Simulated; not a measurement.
Born–Oppenheimer molecular dynamics of CH4OS2 (8 atoms, charge 0, multiplicity 1). It starts from a relaxed structure.

Level of theory: RKS BLYP/def2-SVP.

```yaml
ensemble: NVT, Langevin thermostat
time_step: 0.25 fs
steps_asked: 300
set_temperature: 700 K
friction: 0.02 /fs
seed: 101006
```

Frames 0.25 fs apart, positions in Å.

Velocities at 52.5 fs (Å/ps):

```
C -2.17 -5.91 3.36
S 5.83 -1.58 1.28
S 0.70 -1.84 3.08
O 14.01 0.79 3.35
H 19.67 -0.11 -30.24
H 9.01 -4.08 -19.14
H 7.31 -26.00 15.35
H 12.22 -7.87 -17.36
```

```xyz
8
Properties=species:S:1:pos:R:3 time_fs=52.5 energy_less_start_eV=0.553 T=444
C -0.421 1.133 -0.343
S 0.376 0.557 1.334
S 1.562 -0.926 0.778
O 0.542 -2.309 1.212
H 0.333 1.665 -0.997
H -0.992 2.010 -0.003
H -0.963 0.179 -0.844
H -0.012 -2.381 0.406
8
Properties=species:S:1:pos:R:3 time_fs=52.75 energy_less_start_eV=0.565 T=417
C -0.422 1.132 -0.342
S 0.378 0.556 1.335
S 1.562 -0.926 0.779
O 0.546 -2.309 1.213
H 0.337 1.665 -1.005
H -0.990 2.009 -0.008
H -0.961 0.173 -0.840
H -0.009 -2.384 0.402
8
Properties=species:S:1:pos:R:3 time_fs=53 energy_less_start_eV=0.575 T=420
C -0.422 1.130 -0.342
S 0.379 0.556 1.335
S 1.562 -0.927 0.779
O 0.549 -2.309 1.214
H 0.340 1.664 -1.013
H -0.990 2.007 -0.012
H -0.959 0.168 -0.837
H -0.006 -2.387 0.397
8
Properties=species:S:1:pos:R:3 time_fs=53.25 energy_less_start_eV=0.583 T=402
C -0.423 1.128 -0.342
S 0.381 0.556 1.335
S 1.562 -0.927 0.780
O 0.552 -2.308 1.215
H 0.342 1.664 -1.021
H -0.991 2.005 -0.016
H -0.955 0.165 -0.833
H -0.002 -2.390 0.391
8
Properties=species:S:1:pos:R:3 time_fs=53.5 energy_less_start_eV=0.588 T=421
C -0.423 1.126 -0.342
S 0.383 0.555 1.336
S 1.562 -0.928 0.781
O 0.556 -2.308 1.216
H 0.344 1.664 -1.028
H -0.992 2.003 -0.020
H -0.952 0.163 -0.829
H 0.001 -2.393 0.386
8
Properties=species:S:1:pos:R:3 time_fs=53.75 energy_less_start_eV=0.588 T=421
C -0.424 1.124 -0.342
S 0.384 0.555 1.336
S 1.562 -0.928 0.781
O 0.559 -2.308 1.217
H 0.345 1.662 -1.035
H -0.995 2.001 -0.023
H -0.947 0.162 -0.824
H 0.003 -2.395 0.382
8
Properties=species:S:1:pos:R:3 time_fs=54 energy_less_start_eV=0.583 T=441
C -0.424 1.122 -0.341
S 0.386 0.555 1.336
S 1.562 -0.929 0.782
O 0.562 -2.308 1.218
H 0.345 1.661 -1.040
H -0.998 1.998 -0.026
H -0.942 0.162 -0.819
H 0.005 -2.399 0.379
8
Properties=species:S:1:pos:R:3 time_fs=54.25 energy_less_start_eV=0.570 T=480
C -0.425 1.119 -0.341
S 0.388 0.555 1.337
S 1.562 -0.930 0.782
O 0.565 -2.307 1.220
H 0.345 1.658 -1.045
H -1.002 1.996 -0.028
H -0.935 0.164 -0.812
H 0.008 -2.404 0.377
8
Properties=species:S:1:pos:R:3 time_fs=54.5 energy_less_start_eV=0.549 T=521
C -0.425 1.117 -0.340
S 0.390 0.555 1.337
S 1.562 -0.931 0.783
O 0.568 -2.307 1.221
H 0.344 1.655 -1.049
H -1.007 1.995 -0.030
H -0.928 0.167 -0.804
H 0.011 -2.408 0.377
8
Properties=species:S:1:pos:R:3 time_fs=54.75 energy_less_start_eV=0.524 T=566
C -0.425 1.115 -0.340
S 0.392 0.554 1.337
S 1.561 -0.931 0.783
O 0.572 -2.307 1.222
H 0.342 1.650 -1.053
H -1.012 1.993 -0.031
H -0.921 0.171 -0.796
H 0.015 -2.413 0.379
8
Properties=species:S:1:pos:R:3 time_fs=55 energy_less_start_eV=0.499 T=533
C -0.425 1.113 -0.339
S 0.394 0.554 1.338
S 1.561 -0.932 0.784
O 0.575 -2.306 1.223
H 0.339 1.646 -1.056
H -1.018 1.991 -0.031
H -0.914 0.176 -0.787
H 0.019 -2.417 0.381
8
Properties=species:S:1:pos:R:3 time_fs=55.25 energy_less_start_eV=0.474 T=541
C -0.425 1.110 -0.339
S 0.396 0.554 1.338
S 1.561 -0.933 0.785
O 0.578 -2.306 1.225
H 0.337 1.640 -1.059
H -1.025 1.988 -0.031
H -0.907 0.181 -0.780
H 0.023 -2.423 0.383
```

Of the whole run (75 fs, mean temperature of the second half 632 K): A run of 0.075 ps of so small a system gives no equilibrium averages.

Run time: 12 min on 1 thread of Arm Neoverse V1, on a shared host, peak memory 0.11 GiB.
